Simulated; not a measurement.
Breaking the C1–H2 bond in CH2 (SMILES [CH2]) (multiplicity 3 held, fragments rigid). Energies count from the point at 1.078 Å.
Geometry at that point (charge 0, multiplicity 3):
```tsv
atom	x (Å)	y (Å)	z (Å)
C	-0.0004	0.1031	0.0000
H	-0.9952	-0.3128	0.0000
H	0.9974	-0.3058	0.0000
```

Unrestricted levels (U-) break spin symmetry where that is lower. Active spaces are followed from a long bond inwards. Curves can end on different states.

Cores are frozen in the correlated methods.

Programs: an electronic-structure code (Gaussian basis) for Hartree–Fock, density functionals and correlated methods. Values without a source in brackets are computed.

Energies in eV.

```tsv
R (Å)	U-PBE/cc-pVTZ	U-CCSD/cc-pVTZ	CASSCF(4,4)/cc-pVTZ	FIC-MRCISD+Q on CASSCF(4,4)/cc-pVTZ
0.863	1.37	1.31	?	1.31
0.970	0.29	0.26	?	0.26
1.078	0.00	0.00	0.00	0.00
1.186	0.15	0.18	0.13	0.18
1.294	0.52	0.59	0.49	0.58
1.456	1.26	1.37	1.20	1.36
1.617	2.05	2.20	1.93	2.16
1.887	3.21	3.44	2.96	3.31
2.156	4.06	4.36	3.66	4.11
2.480	4.54	4.95	4.14	4.52
2.911	4.73	5.16	4.11	4.56
3.450	4.79	5.21	?	4.56
```

**Question.** Fill in the missing entries.

**Answer.** 
- 0.970, CASSCF(4,4)/cc-pVTZ: 0.30
- 3.450, CASSCF(4,4)/cc-pVTZ: 4.10
- 0.863, CASSCF(4,4)/cc-pVTZ: 1.39

Doubts at one or more of the structures used: a spin-contaminated determinant (U-PBE/cc-pVTZ, U-CCSD/cc-pVTZ); T1 above 0.05 (U-CCSD/cc-pVTZ).

The program is an electronic-structure code.
